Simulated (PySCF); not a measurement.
Computed spectra and the visible range. Vertical TDDFT excitations of isolated species (PySCF; the level stands beside each; core orbitals frozen in the response), one conformer each, no solvent. Atoms past krypton carry core potentials; spin–orbit coupling is left out.

1. `CSCO[C@@H]1C[SiH2]1`
2. `[Cl][Ag]1<-[CH2]=[CH2]->1`
3. `NC(=S)c1ccncc1`
4. `NC(=S)C1=CC=CN=C1`
5. `C(=C)/C=C\B(F)F`
6. `O=c1cc1`

Q: For which of them does the calculation put a singlet between 380 and 750 nm?

A: 3 and 4.

1. (wB97X-D/def2-SVPD on a GFN2-xTB geometry) 218 nm (f 0.001); 193 nm (f 0.284); 191 nm (f 0.013); 184 nm (f 0.008); 182 nm (f 0.008).
2. (B3LYP/def2-SVPD on a PBE0-D3(BJ)/def2-SVP geometry) 319 nm (f 0.000); 292 nm (f 0.086); 282 nm (f 0.015); 235 nm (f 0.018); 232 nm (f 0.019).
3. (B3LYP/def2-SVPD on a PBE0-D3(BJ)/def2-SVP geometry) 457 nm (f 0.004); 310 nm (f 0.034); 298 nm (f 0.088); 280 nm (f 0.012); 264 nm (f 0.036). S1 lies in the visible range (380 to 750 nm), at 457 nm, f = 0.0036; light of that wavelength is blue, and its complementary colour is yellow; a Tamm–Dancoff triplet lies at 517 nm, without intensity as long as spin–orbit coupling is left out.
4. (B3LYP/def2-SVPD on a PBE0-D3(BJ)/def2-SVP geometry) 446 nm (f 0.003); 310 nm (f 0.011); 300 nm (f 0.103); 291 nm (f 0.037); 268 nm (f 0.017). S1 lies in the visible range (380 to 750 nm), at 446 nm, f = 0.0029; light of that wavelength is blue, and its complementary colour is yellow; a Tamm–Dancoff triplet lies at 499 nm, without intensity as long as spin–orbit coupling is left out.
5. (CAM-B3LYP/def2-SVPD on a PBE0-D3(BJ)/def2-SVP geometry) 237 nm (f 0.645); 198 nm (f 0.000); 177 nm (f 0.001); 175 nm (f 0.062); 166 nm (f 0.000).
6. (CAM-B3LYP/aug-cc-pVTZ on a PBE0-D3(BJ)/def2-TZVP geometry) 282 nm (f 0.000); 222 nm (f 0.000); 199 nm (f 0.007); 186 nm (f 0.030); 181 nm (f 0.003).

Wall time of the runs: TDDFT CAM-B3LYP/aug-cc-pVTZ (6 atoms), 26 s; TDDFT CAM-B3LYP/def2-SVPD (12 atoms), 44 s; TDDFT wB97X-D/def2-SVPD (17 atoms), 2.4 min; TDDFT B3LYP/def2-SVPD (3 runs, 8 to 15 atoms), 12 s to 3.9 min each. They ran on one thread of Arm Neoverse N1 or Intel Xeon at 2.5 GHz (where recorded). This isn't a like-for-like benchmark. Some hosts were shared, so the times are rough.
